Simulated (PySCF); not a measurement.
1-pentyne: calculation and literature

Atoms are numbered as in `[CH:1]#[C:2][CH2:3][CH2:4][CH3:5]`; H(Xn) means a hydrogen on atom n.

What is known from experiment: δ 13C C2 84.0; C1 68.7; C4 22.2; C3 20.6; C5 13.4; δ 1H H(C3) 2.10; H(C4) 1.50; H(C5) 0.97 ppm (measured; solution, not stated per compound (mostly CDCl3 or CCl4); Pretsch, Buehlmann, Badertscher, Structure Determination of Organic Compounds, 4th ed. (2009)).

Theoretical values (PySCF): σ from GIAO-B97-2/pcSseg-2, structure optimised with PBE0-D3(BJ)/def2-TZVP. Gas phase, non-relativistic Hamiltonian, one computed conformer, one averaged value for each set of equivalent atoms.

(1) Set the calculated values beside the experiment.

(2) How far are the unscaled 13C shifts from the references?

(3) How far are the unscaled 1H shifts from the references?

Results:

(1) 
Reference values: measured (solution, not stated per compound (mostly CDCl3 or CCl4); Pretsch, Buehlmann, Badertscher, Structure Determination of Organic Compounds, 4th ed. (2009)).
```tsv
atoms	quantity	reference	computed	computed, scaled
C2	δ 13C	84.0	88.8	83.7
C1	δ 13C	68.7	71.7	67.1
C4	δ 13C	22.2	28.8	25.7
C3	δ 13C	20.6	24.8	21.8
C5	δ 13C	13.4	17.2	14.6
H(C3)	δ 1H	2.10	2.11	2.12
H(C4)	δ 1H	1.50	1.62	1.66
H(C5)	δ 1H	0.97	0.94	1.02
```

Computed shifts are σ(ref) − σ with the named reference compound (TMS for H and C) calculated as an isolated molecule at the same level. The measured values may be among those fitted. Empirical linear scaling, fitted to shifts measured mostly in CDCl3 for H and C (δ vs TMS): 13C (scatter 2.0 ppm rms, 2.1 ppm with the 3 outliers that the fit left out); 1H (scatter 0.14 ppm rms, 0.16 ppm with the 5 outliers that the fit left out). A few per cent of atoms miss by over 2 rms, more outside the fitted compound classes.

(2) Mean signed difference +4.48 ppm, mean absolute 4.48 ppm over 5 comparisons; the largest is +6.6 ppm at C4 (sp3 CH2).

(3) Mean signed difference +0.03 ppm, mean absolute 0.05 ppm over 3 comparisons; the largest is +0.12 ppm at H(C4) (hydrogen on an sp3 CH2).

Cost: the B97-2/pcSseg-2 NMR shielding run behind this (13 atoms in its input) took 70 s of wall time on 2 threads of Intel Xeon at 2.5 GHz, with a peak memory of 1.9 GiB. The host was shared, so the time is rough.
